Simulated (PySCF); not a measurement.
# CH2F (SMILES [CH2]F): NEVPT2(13,10)/STO-6G

What is the energy change on altering one bond length of CH2F at NEVPT2(13,10)/STO-6G? Input form: a Python script.

Program for the calculation: PySCF 2.14.0.

9 further runs of the same task are left out: 9 set aside as unsound or not needed.

## 1. The molecule

CH2F: 4 atoms, total charge 0, spin state doublet. As SMILES, `[CH2]F`. The shape is that of a PBE0-D4/def2-TZVP optimisation.

Bond lengths: C1–F2 1.331 Å, C1–H3 1.082 Å, C1–H4 1.082 Å. Angles: F2–C1–H3 115.1°, F2–C1–H4 115.1°, H3–C1–H4 124.6°.

## 2. The energy at NEVPT2(13,10)/STO-6G

File input.xyz:

```xyz
4
CH2F
C     -0.030100    -0.057600    -0.131100
F      0.950000     0.694000     0.364600
H     -0.946900     0.472300    -0.352500
H      0.027000    -1.108700     0.119000
```

File calc.py:

```python
# [CH2]F
import numpy
from pyscf import gto, scf, mp, mcscf, mrpt

mol = gto.Mole()
mol.atom = 'input.xyz'
mol.spin = 1
mol.verbose = 4
mol.basis = 'sto-6g'
mol.max_memory = 1860
mol.build()

mf = mol.ROHF()
mf.conv_tol = 1e-10
mf.kernel()
if not mf.converged:
    mf = mf.newton().run(mf.mo_coeff, mf.mo_occ)

pt = mp.MP2(scf.addons.convert_to_uhf(mf)).run()
noons, natorbs = mcscf.addons.make_natural_orbitals(pt)
print('natural occupations', numpy.round(noons[:40], 4))
cas = mcscf.CASSCF(mf, 10, 13)
cas.fix_spin_(ss=0.75)
cas.natorb = True
cas.kernel(natorbs)
e_pt2 = mrpt.NEVPT(cas).kernel()
etot = cas.e_tot + e_pt2
print(f'total energy: {etot:.8f} hartree')
```

The run is started by

```console
OMP_NUM_THREADS=1 python calc.py
```

What it wrote:

```text
PySCF version 2.14.0

[INPUT] num. atoms = 4
[INPUT] num. electrons = 17
[INPUT] charge = 0
[INPUT] spin (= nelec alpha-beta = 2S) = 1
[INPUT] symmetry False subgroup None
[INPUT] Mole.unit = angstrom
[INPUT] Symbol           X                Y                Z      unit          X                Y                Z       unit  Magmom
[INPUT]  1 C     -0.030100000000  -0.057600000000  -0.131100000000 AA   -0.056880756349  -0.108848224775  -0.247743094930 Bohr   0.0
[INPUT]  2 F      0.950000000000   0.694000000000   0.364600000000 AA    1.795239818337   1.311469930448   0.688994145016 Bohr   0.0
[INPUT]  3 H     -0.946900000000   0.472300000000  -0.352500000000 AA   -1.789381667351   0.892517648632  -0.666128458909 Bohr   0.0
[INPUT]  4 H      0.027000000000  -1.108700000000   0.119000000000 AA    0.051022605363  -2.095139354305   0.224877408823 Bohr   0.0

nuclear repulsion = 32.2861446542475
number of shells = 8
number of NR pGTOs = 72
number of NR cGTOs = 12
basis = sto-6g
ecp = {}

******** <class 'pyscf.scf.rohf.ROHF'> ********
method = ROHF
initial guess = minao
damping factor = 0
level_shift factor = 0
DIIS = <class 'pyscf.scf.diis.CDIIS'>
diis_start_cycle = 1
diis_space = 8
diis_damp = 0
SCF conv_tol = 1e-10
SCF conv_tol_grad = None
SCF max_cycles = 50
direct_scf = True
direct_scf_tol = 1e-13
num. doubly occ = 8  num. singly occ = 1
Set gradient conv threshold to 1e-05
init E= -137.818392459756
  HOMO = 0.0151523173219498  LUMO = 0.414738073335766  gap/eV = 10.87328
cycle= 1 E= -137.789345260845  delta_E= 0.029  |g|= 0.305  |ddm|= 1.67
  HOMO = -0.0414683958235388  LUMO = 0.582865361991595  gap/eV = 16.98899
cycle= 2 E= -137.827444926239  delta_E= -0.0381  |g|= 0.0912  |ddm|= 0.409
  HOMO = -0.00437768930587601  LUMO = 0.618545153871165  gap/eV = 16.95059
cycle= 3 E= -137.832658443002  delta_E= -0.00521  |g|= 0.034  |ddm|= 0.125
  HOMO = -0.0122485727215416  LUMO = 0.620947719939234  gap/eV = 17.23015
cycle= 4 E= -137.833535568885  delta_E= -0.000877  |g|= 0.01  |ddm|= 0.0558
  HOMO = -0.0125949498978172  LUMO = 0.621478899845778  gap/eV = 17.25403
cycle= 5 E= -137.833619732074  delta_E= -8.42e-05  |g|= 0.00159  |ddm|= 0.0201
  HOMO = -0.0132176394563652  LUMO = 0.621390033239324  gap/eV = 17.26855
cycle= 6 E= -137.833621757577  delta_E= -2.03e-06  |g|= 7.96e-05  |ddm|= 0.00352
  HOMO = -0.0132351192096105  LUMO = 0.621375336024882  gap/eV = 17.26863
cycle= 7 E= -137.833621761455  delta_E= -3.88e-09  |g|= 2.31e-05  |ddm|= 0.000126
  HOMO = -0.0132319938804808  LUMO = 0.62137727343767  gap/eV = 17.26860
cycle= 8 E= -137.833621761951  delta_E= -4.96e-10  |g|= 6.61e-06  |ddm|= 5.13e-05
  HOMO = -0.0132325464615768  LUMO = 0.62137700125622  gap/eV = 17.26861
cycle= 9 E= -137.833621761997  delta_E= -4.61e-11  |g|= 2.79e-07  |ddm|= 2.07e-05
  HOMO = -0.0132326281351688  LUMO = 0.62137700764795  gap/eV = 17.26861
Extra cycle  E= -137.833621761997  delta_E= -5.68e-14  |g|= 1.09e-07  |ddm|= 6.47e-07
converged SCF energy = -137.833621761997

******** <class 'pyscf.mp.ump2.UMP2'> ********
nocc = (np.int64(9), np.int64(8)), nmo = (12, 12)
E(UMP2) = -137.890175026424  E_corr = -0.0565532644266591
E(SCS-UMP2) = -137.895452429472  E_corr = -0.0618306674753403
E_corr(same-spin) = -0.00696144211921228
E_corr(oppo-spin) = -0.0495918223074468
natural occupations [2.     2.     1.9994 1.9981 1.9948 1.9917 1.9898 1.9833 1.0045 0.0183
 0.0104 0.0097]

******** <class 'pyscf.mcscf.mc1step.CASSCF'> ********
CAS (7e+6e, 10o), ncore = 2, nvir = 0
max_cycle_macro = 50
max_cycle_micro = 4
conv_tol = 1e-07
conv_tol_grad = None
orbital rotation max_stepsize = 0.02
orbital rotation threshold for CI restart = 0.01
augmented hessian ah_max_cycle = 30
augmented hessian ah_conv_tol = 1e-12
augmented hessian ah_linear dependence = 1e-14
augmented hessian ah_level shift = 1e-08
augmented hessian ah_start_tol = 2.5
augmented hessian ah_start_cycle = 3
augmented hessian ah_grad_trust_region = 3
kf_trust_region = 3
kf_interval = 4
ci_response_space = 4
ci_grad_trust_region = 3
with_dep4 0
natorb = True
canonicalization = True
sorting_mo_energy = False
ao2mo_level = 2
internal_rotation = False
******** <class 'pyscf.fci.addons.SpinPenaltyFCISolver'> ********
max. cycles = 50
conv_tol = 1e-08
davidson only = True
linear dependence = 1e-12
level shift = 0.001
max iter space = 12
nroots = 1
pspace_size = 400
spin = None
CASCI E = -137.916269724292  S^2 = 0.7500000
Set conv_tol_grad to 0.000316228
macro iter   1 ( 12 JK    4 micro), CASSCF E = -137.916238609688  dE =  3.11146042e-05  S^2 = 0.7500000
               |grad[o]|=0.00984  |grad[c]|=0.00806  |ddm|=0.000656  |maxRot[o]|=0.0593
macro iter   2 ( 21 JK    4 micro), CASSCF E = -137.916238786587  dE = -1.76899761e-07  S^2 = 0.7500000
               |grad[o]|=0.000888  |grad[c]|=0.00156  |ddm|=8.99e-05  |maxRot[o]|=0.00363
macro iter   3 (  7 JK    2 micro), CASSCF E = -137.916278857432  dE = -4.00708448e-05  S^2 = 0.7500000
               |grad[o]|=0.000823  |grad[c]|=0.00285  |ddm|=0.000217  |maxRot[o]|=0.0383
macro iter   4 (  3 JK    1 micro), CASSCF E = -137.916281552411  dE = -2.69497869e-06  S^2 = 0.7500000
               |grad[o]|=0.000212  |grad[c]|=0.00038  |ddm|=2.29e-05  |maxRot[o]|=0.0127
macro iter   5 (  1 JK    1 micro), CASSCF E = -137.916281552444  dE = -3.35091954e-11  S^2 = 0.7500000
               |grad[o]|=3.3e-06  |grad[c]|=1.15e-05  |ddm|=    0  |maxRot[o]|=    0
1-step CASSCF converged in   5 macro ( 44 JK  12 micro) steps
CASSCF canonicalization
Natural occ [1.99937789 1.99710614 1.9879935  1.97975308 1.97667017 1.96549299
 1.01046224 0.0378919  0.02443647 0.02081561]
Natural orbital (expansion on meta-Lowdin AOs) in CAS space
               #1        #2        #3        #4        #5
0 C 1s           0.00116   0.00000  -0.00017  -0.01085   0.00001
0 C 2s          -0.12753  -0.00001  -0.05288  -0.70878   0.00099
0 C 2px         -0.11425  -0.07864  -0.14867   0.16041   0.35492
0 C 2py         -0.08835   0.12767   0.00615   0.08859  -0.57642
0 C 2pz         -0.06024  -0.03807   0.32773  -0.03041   0.17196
1 F 1s          -0.02975   0.00000  -0.00005  -0.00045   0.00000
1 F 2s          -0.96600   0.00001   0.00382   0.05584  -0.00007
1 F 2px         -0.11353  -0.50201  -0.40575   0.19383  -0.04494
1 F 2py         -0.08637   0.81491   0.00008   0.14388   0.07208
1 F 2pz         -0.05511  -0.24302   0.83841   0.08161  -0.02174
2 H 1s          -0.03016  -0.02137  -0.00651  -0.44509  -0.50166
3 H 1s          -0.03015   0.02137  -0.00651  -0.44369   0.50284
               #6        #7        #8        #9        #10
0 C 1s           0.00257  -0.00046  -0.00307   0.00316   0.00000
0 C 2s          -0.09322  -0.16795   0.52254  -0.41059  -0.00062
0 C 2px         -0.45271  -0.33183   0.36530   0.48149   0.35581
0 C 2py         -0.32978   0.04923   0.30466   0.31568  -0.57626
0 C 2pz         -0.17019   0.85050   0.26737   0.06019   0.17202
1 F 1s          -0.00017  -0.00012   0.00254   0.00075   0.00000
1 F 2s          -0.02545   0.00649  -0.23280  -0.08964  -0.00009
1 F 2px          0.57190   0.13233   0.41517   0.09737  -0.06651
1 F 2py          0.43061  -0.01915   0.31246   0.08620   0.10817
1 F 2pz          0.26248  -0.33754   0.19006   0.08864  -0.03215
2 H 1s           0.18239   0.04502  -0.18551   0.48075   0.49793
3 H 1s           0.18257   0.04503  -0.18564   0.48205  -0.49663
<CAS-nat-orb|mo-hf>  3      3       -0.94749126
<CAS-nat-orb|mo-hf>  4      5        0.64165700
<CAS-nat-orb|mo-hf>  4      8        0.76695725
<CAS-nat-orb|mo-hf>  5      7        0.96611069
<CAS-nat-orb|mo-hf>  6      4       -0.97460528
<CAS-nat-orb|mo-hf>  7      5       -0.76698857
<CAS-nat-orb|mo-hf>  7      8        0.64164985
<CAS-nat-orb|mo-hf>  8      6        0.92994109
<CAS-nat-orb|mo-hf>  9      9        0.99819415
<CAS-nat-orb|mo-hf>  10     10       0.84585497
<CAS-nat-orb|mo-hf>  10     11       0.53335680
<CAS-nat-orb|mo-hf>  11     10      -0.53330903
<CAS-nat-orb|mo-hf>  11     11       0.84586355
<CAS-nat-orb|mo-hf>  12     12      -0.99996711
CASSCF energy = -137.916281552444
CASCI E = -137.916281552444  E(CI) = -49.1095035028731  S^2 = 0.7500000

******** <class 'pyscf.mrpt.nevpt2.NEVPT'> ********
NEVPT2 (7e+6e, 10o), ncore = 2, nvir = 0
root = 0
Natural occ [1.99937789 1.99710614 1.9879935  1.97975308 1.97667017 1.96549299
 1.01046224 0.0378919  0.02443647 0.02081561]
Natural orbital (expansion on meta-Lowdin AOs) in CAS space
               #1        #2        #3        #4        #5
0 C 1s           0.00116   0.00000  -0.00017  -0.01085   0.00001
0 C 2s          -0.12753  -0.00001  -0.05288  -0.70878   0.00099
0 C 2px         -0.11425  -0.07864  -0.14867   0.16041   0.35492
0 C 2py         -0.08835   0.12767   0.00615   0.08859  -0.57642
0 C 2pz         -0.06024  -0.03807   0.32773  -0.03041   0.17196
1 F 1s          -0.02975   0.00000  -0.00005  -0.00045   0.00000
1 F 2s          -0.96600   0.00001   0.00382   0.05584  -0.00007
1 F 2px         -0.11353  -0.50201  -0.40575   0.19383  -0.04494
1 F 2py         -0.08637   0.81491   0.00008   0.14388   0.07208
1 F 2pz         -0.05511  -0.24302   0.83841   0.08161  -0.02174
2 H 1s          -0.03016  -0.02137  -0.00651  -0.44509  -0.50166
3 H 1s          -0.03015   0.02137  -0.00651  -0.44369   0.50284
               #6        #7        #8        #9        #10
0 C 1s           0.00257  -0.00046  -0.00307   0.00316   0.00000
0 C 2s          -0.09322  -0.16795   0.52254  -0.41059  -0.00062
0 C 2px         -0.45271  -0.33183   0.36530   0.48149   0.35581
0 C 2py         -0.32978   0.04923   0.30466   0.31568  -0.57626
0 C 2pz         -0.17019   0.85050   0.26737   0.06019   0.17202
1 F 1s          -0.00017  -0.00012   0.00254   0.00075   0.00000
1 F 2s          -0.02545   0.00649  -0.23280  -0.08964  -0.00009
1 F 2px          0.57190   0.13233   0.41517   0.09737  -0.06651
1 F 2py          0.43061  -0.01915   0.31246   0.08620   0.10817
1 F 2pz          0.26248  -0.33754   0.19006   0.08864  -0.03215
2 H 1s           0.18239   0.04502  -0.18551   0.48075   0.49793
3 H 1s           0.18257   0.04503  -0.18564   0.48205  -0.49663
<CAS-nat-orb|mo-hf>  3      3       -0.94749126
<CAS-nat-orb|mo-hf>  4      5        0.64165700
<CAS-nat-orb|mo-hf>  4      8        0.76695725
<CAS-nat-orb|mo-hf>  5      7        0.96611069
<CAS-nat-orb|mo-hf>  6      4       -0.97460528
<CAS-nat-orb|mo-hf>  7      5       -0.76698857
<CAS-nat-orb|mo-hf>  7      8        0.64164985
<CAS-nat-orb|mo-hf>  8      6        0.92994109
<CAS-nat-orb|mo-hf>  9      9        0.99819415
<CAS-nat-orb|mo-hf>  10     10       0.84585497
<CAS-nat-orb|mo-hf>  10     11       0.53335680
<CAS-nat-orb|mo-hf>  11     10      -0.53330903
<CAS-nat-orb|mo-hf>  11     11       0.84586355
<CAS-nat-orb|mo-hf>  12     12      -0.99996711
Sr    (-1)',   E = -0.00000000000000
Si    (+1)',   E = -0.00017594982422
Sijrs (0)  ,   E = 0.00000000000000
Sijr  (+1) ,   E = -0.00000000000000
Srsi  (-1) ,   E = -0.00000000000000
Srs   (-2) ,   E = 0.00000000000000
Sij   (+2) ,   E = -0.00012746733803
Sir   (0)' ,   E = -0.00000000000000
Nevpt2 Energy = -0.000303417162253
total energy: -137.91658497 hartree
```

Run time: 20 s. Hardware: 1 thread of AMD EPYC 7B13 (Zen 3), shared host; peak memory 0.16 GiB.

(Continued in part 2 of 2.)
